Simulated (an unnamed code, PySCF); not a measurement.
Dimer: C2H4 (SMILES C=C) (first 6 atoms) with C2H4 (SMILES C=C); geometry from B3LYP-D3(BJ)/def2-TZVP, rigid monomers moved along the line of their centres of mass till H5···H12 is 2.41 Å.
(charge 0, multiplicity 1):
```xyz
12

C      0.7226     0.1054     0.5433
C     -0.5615    -0.2180     0.4987
H      1.3121     0.2184    -0.3585
H      1.2377     0.2709     1.4817
H     -1.1537    -0.3316     1.3985
H     -1.0740    -0.3826    -0.4415
C     -0.2304     0.6903     3.9937
C      0.0923    -0.5937     4.0458
H     -0.3303     1.2165     3.0522
H     -0.4082     1.2687     4.8923
H      0.1915    -1.1172     4.9890
H      0.2706    -1.1748     3.1492
```

Counterpoise-corrected where a basis set is named; no monomer relaxation. Rows marked so take none.

Frozen-core correlation. Rows in 3-21G, 6-311+G**, 6-31G* carry no dispersion term and start afresh at each structure (6-31G* with six Cartesian d functions).

Run with the unnamed code with Gaussian orbitals; PySCF for 3-21G rows, 6-311+G** rows, 6-31G* rows, the dispersion terms. Values without a source in brackets are computed.

Other levels give for the interaction energy: PBE/def2-TZVPPD 1.2; B3LYP/def2-TZVPPD 5.3; B3LYP-D3(BJ)/def2-TZVPPD -5.0; wB97M-V/def2-TZVPPD -4.5; CCSD(T)/aug-cc-pVDZ -2.5 kJ/mol.

Question: What do these common cheap choices give for the same quantity: HF/3-21G (no counterpoise), HF/6-31G*, BP86/6-31G* (no counterpoise), B3LYP/3-21G (no counterpoise), B3LYP/6-31G*, B3LYP/6-31G* (no counterpoise), B3LYP/6-311+G** (no counterpoise), M06-2X/6-31G* (no counterpoise)?

Answer: HF/3-21G (no counterpoise) 1.8; HF/6-31G* 8.1; BP86/6-31G* (no counterpoise) 2.3; B3LYP/3-21G (no counterpoise) -1.5; B3LYP/6-31G* 4.7; B3LYP/6-31G* (no counterpoise) 0.1; B3LYP/6-311+G** (no counterpoise) 5.0; M06-2X/6-31G* (no counterpoise) -9.8 kJ/mol. They span -9.8 to 8.1 kJ/mol.
